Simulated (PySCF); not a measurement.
Q: What does the PBE0-D3(BJ)/def2-SVP structure of InChI=1S/C3H8OS/c1-4-2-3-5/h5H,2-3H2,1H3/p-1 look like in three dimensions? (Charge -1.)

A: 
```
atom  x, y, z in Å
C1    -1.5758    0.1085   -0.5796
O2    -0.9876    0.0419    0.6899
C3     0.3059   -0.5188    0.7104
C4     1.4328    0.3839    0.2119
S5     1.5952    0.5501   -1.5892
H6    -2.5156    0.6802   -0.4763
H7    -0.8922    0.5784   -1.3141
H8    -1.8325   -0.9057   -0.9616
H9     0.4773   -0.7760    1.7765
H10    0.3331   -1.4606    0.1208
H11    2.3645   -0.0337    0.6564
H12    1.2874    1.3623    0.7192
```

Orientation and origin are arbitrary. Atoms count from 1 in this order. Of the pairs four or more bonds apart, S5···H7 is among the closest relative to their van der Waals radii: 2.50 Å, 83 % of the sum of Bondi's values.

Bonds between heavy atoms (Å): C1–O2 1.401, O2–C3 1.410, C3–C4 1.527, C4–S5 1.816.

Theory: PBE0-D3(BJ)/def2-SVP geometry optimisation, gas phase in PySCF 2.14.0.

Point group: C1 (no symmetry element, even within 0.4 Å). No frequency check. The geometry's basis has no diffuse functions, a weakness for an anion. Torsions: C1–O2–C3–C4 76°, O2–C3–C4–S5 -78°.

Hardware: one thread, Arm Neoverse V1 (shared host). Cost: 31 s wall. This is the geometry optimisation.

One conformer stands for the species.
